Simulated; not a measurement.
**SiBH5 + NH3: a complex and its separated parts**

The complex below is one end of an elementary step. How strongly is it bound against its free parts?

Method: PBE0-D4/def2-TZVP structures, single points in def2-TZVPP, no counterpoise correction; program: unnamed code, Gaussian basis.

Levels: SPW92, PBE-D4, BLYP-D4, r2SCAN-D4, B97M-V, PBE0-D4, B3LYP-D4, r2SCAN0-D4, BHLYP-D4, CAM-B3LYP-D4, wB97X-V, wB97M-V, B2PLYP, PBE-QIDH, RPA on PBE, Hartree-Fock, MP2, CCSD, CCSD(T).

Correlated methods freeze the cores. B3LYP uses VWN-RPA correlation. B2PLYP carries no dispersion term here.

94 further runs of the same task are left out: 94 set aside as unsound or not needed.

## (1) Starting geometry

The complex: 11 atoms, charge 0, spin multiplicity 1.

Atoms are counted from 1 here; the program's logs count them from 0.

Bond lengths: B1–N2 1.632 Å, B1–H3 1.211 Å, B1–H4 1.211 Å, B1–Si6 2.019 Å, N2–H5 1.016 Å, N2–H7 1.016 Å, N2–H8 1.016 Å, Si6–H9 1.503 Å, Si6–H10 1.503 Å, Si6–H11 1.492 Å. Angles: N2–B1–H3 105.7°, N2–B1–H4 105.7°, N2–B1–Si6 109.4°, H3–B1–H4 112.2°, H3–B1–Si6 111.8°, H4–B1–Si6 111.8°, B1–N2–H5 111.3°, B1–N2–H7 111.4°, B1–N2–H8 110.7°, H5–N2–H7 107.7°, H5–N2–H8 107.8°, H7–N2–H8 107.8°, B1–Si6–H9 113.6°, B1–Si6–H10 113.6°, B1–Si6–H11 112.7°, H9–Si6–H10 103.8°, H9–Si6–H11 106.1°, H10–Si6–H11 106.2°.

As a file:

```xyz
11
BH8NSi
B    -0.5976   -0.4873   -0.2565
N    -0.7838    1.0860   -0.6488
H    -0.5731   -1.0862   -1.3087
H    -1.5658   -0.7748    0.4115
H    -0.0143    1.4172   -1.2237
Si    1.1206   -0.7202    0.7772
H    -0.8245    1.6718    0.1803
H    -1.6440    1.2268   -1.1707
H     2.3425   -0.2825    0.0199
H     1.1750    0.0859    2.0443
H     1.3650   -2.1368    1.1753
```

Its parts: SiBH5 holds atoms 1, 3, 4, 6, 9, 10, 11; NH3 holds atoms 2, 5, 7, 8. Each part counts its atoms afresh in its own runs.

## (2) Relaxing SiBH5 alone

The input, relax-a/in.yaml:

```yaml
crystal:
  periodic: [false, false, false]
  atoms:
    - {symbol: B, position_ang: [-0.597552, -0.487320, -0.256503]}
    - {symbol: H, position_ang: [-0.573128, -1.086195, -1.308731]}
    - {symbol: H, position_ang: [-1.565754, -0.774816, 0.411547]}
    - {symbol: Si, position_ang: [1.120628, -0.720173, 0.777209]}
    - {symbol: H, position_ang: [2.342511, -0.282479, 0.019858]}
    - {symbol: H, position_ang: [1.174973, 0.085860, 2.044305]}
    - {symbol: H, position_ang: [1.364950, -2.136777, 1.175317]}
basis:
  gaussian: {orbitals: def2-TZVP}
hamiltonian: {xc: pbe0, dispersion: d4}
relax: {f_tol: 0.005, max_steps: 200}
```

Command:

```sh
dft run in.yaml --threads 2 --pin off --events-out ev --progress --plain --max-ram 4352MiB
```

After this run come: Relaxing NH3 alone; SPW92/def2-TZVPP; PBE-D4/def2-TZVPP; BLYP-D4/def2-TZVPP; r2SCAN-D4/def2-TZVPP; B97M-V/def2-TZVPP; PBE0-D4/def2-TZVPP; B3LYP-D4/def2-TZVPP; r2SCAN0-D4/def2-TZVPP; BHLYP-D4/def2-TZVPP; CAM-B3LYP-D4/def2-TZVPP; wB97X-V/def2-TZVPP; wB97M-V/def2-TZVPP; B2PLYP/def2-TZVPP; PBE-QIDH/def2-TZVPP; RPA on PBE/def2-TZVPP; CCSD(T)/def2-TZVPP; Vibrations of SiBH5; Vibrations of NH3.

**Question.** What will these runs give? Wanted: complex less parts, CCSD(T)/def2-TZVPP; with zero-point energy; largest T1 diagnostic.

**Answer**, as computed:

| quantity | value |
| --- | --- |
| complex less parts, CCSD(T)/def2-TZVPP | -145.7 kJ/mol |
| with zero-point energy | -123.2 kJ/mol |
| largest T1 diagnostic | 0.012 |

In words: At CCSD(T) the complex lies 145.7 kJ/mol below its parts. CAM-B3LYP-D4 is the best functional here (-2.2 kJ/mol from CCSD(T)); SPW92 is the worst (-62.9 kJ/mol). By rung, the mean size of the error is: LDA 62.9, GGA 12.8, meta-GGA 7.7, hybrid 10.3, range-separated hybrid 3.4, double hybrid 10.4 kJ/mol. PBE-D4 gives a relative energy 18.9 kJ/mol too low, outside chemical accuracy (1 kcal/mol, 4.2 kJ/mol). No counterpoise was applied, and triple zeta lacks some correlation, so the CCSD(T) reference has a basis error of its own, and close matches with it are partly luck.

Timing: 160 of the runs behind this (inputs of 4 to 11 atoms) needed 0.1 s to 4.6 min of wall time each (median 2.4 s), on 2 threads of Arm Neoverse V1. For example: PBE-D4/def2-TZVPP (7 runs, 4 to 11 atoms), 0.3 to 3 s each; B3LYP-D4/def2-TZVPP (7 runs, 4 to 11 atoms), 0.35 to 3.5 s each; r2SCAN-D4/def2-TZVPP (7 runs, 4 to 11 atoms), 0.7 to 5.5 s each; PBE0-D4/def2-TZVP relaxation (4 runs, 4 to 7 atoms), 1.3 to 8.5 s each; wB97M-V/def2-TZVPP (7 runs, 4 to 11 atoms), 0.85 to 12 s each; PBE0-D4/def2-TZVP (2 runs, 11 atoms), 59 s to 4.6 min each. This isn't a like-for-like benchmark. The hosts were shared, so the times are rough. The program was a development build.
